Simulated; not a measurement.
Input file:

```yaml
crystal:
  periodic: [false, false, false]
  atoms:
    - {symbol: F, position_ang: [0.131064, 0.029397, 1.389071]}
    - {symbol: As, position_ang: [-0.033811, -0.027191, -0.345213]}
    - {symbol: H, position_ang: [0.042810, 1.467022, -0.522066]}
basis:
  gaussian: {orbitals: cc-pVDZ}
magnetization: {spin_polarized: false, initial_magnetization: 1}
correlation: {method: bccd_t, electrons: outside_noble_gas}
```

```sh
$ dft run in.yaml --threads 1 --pin off --events-out ev --progress --plain --max-ram 2393MiB
```

Log:

```
501 factors; integrals over basis functions are off by at most 1.3e-3 eV
mean field evaluation 1: about -63515.0779 eV, gradient 2.3e1 eV
mean field evaluation 2: about -63515.0886 eV, gradient 2.3e1 eV
mean field evaluation 4: about -63516.2254 eV, gradient 1.6e0 eV
mean field evaluation 8: about -63516.2369 eV, gradient 1.2e-1 eV
mean field evaluation 16: about -63516.2207 eV, gradient 3.9e-1 eV
mean field evaluation 32: about -63512.1964 eV, gradient 1.5e-2 eV
mean field -63516.23704269 eV, -2334.1786584673 hartree, gradient 2.7e-6 eV, S^2 0.750000; 0 other end points of the search recorded, 0 dependent functions left out
15 core orbitals not correlated: weight in the atoms' cores, before any rotation towards them, 0.998 or more for the frozen orbitals, at most 0.002 for the correlated occupied ones
reference -63516.23704269 eV, -2334.1786584673 hartree; 7, 6 occupied and 24, 25 virtual orbitals, 501 factors
second order -7.61021336 eV of doubles, -0.06549035 eV of singles
cycle   1  -7.88513595 eV  change   -2.1e-1 eV  update   7.9e-2
cycle   2  -8.09729584 eV  change   -2.1e-1 eV  update   2.8e-2
cycle   3  -8.16490980 eV  change   -6.8e-2 eV  update   1.7e-2
cycle   4  -8.15814123 eV  change    6.8e-3 eV  update   5.1e-3
cycle   5  -8.15572460 eV  change    2.4e-3 eV  update   2.3e-3
cycle   6  -8.15528720 eV  change    4.4e-4 eV  update   8.5e-4
cycle   7  -8.15499133 eV  change    3.0e-4 eV  update   2.6e-4
cycle   8  -8.15498015 eV  change    1.1e-5 eV  update   1.1e-4
cycle   9  -8.15502213 eV  change   -4.2e-5 eV  update   3.6e-5
cycle  10  -8.15501415 eV  change    8.0e-6 eV  update   1.3e-5
perturbative correction -0.18111926 eV, -0.0066560099 hartree
Total energy: -63524.57317610 eV, -2334.4850057195 hartree
```

Ran on 1 thread of Arm Neoverse V2, shared host: 1.2 s wall, 0.11 GiB peak host memory.
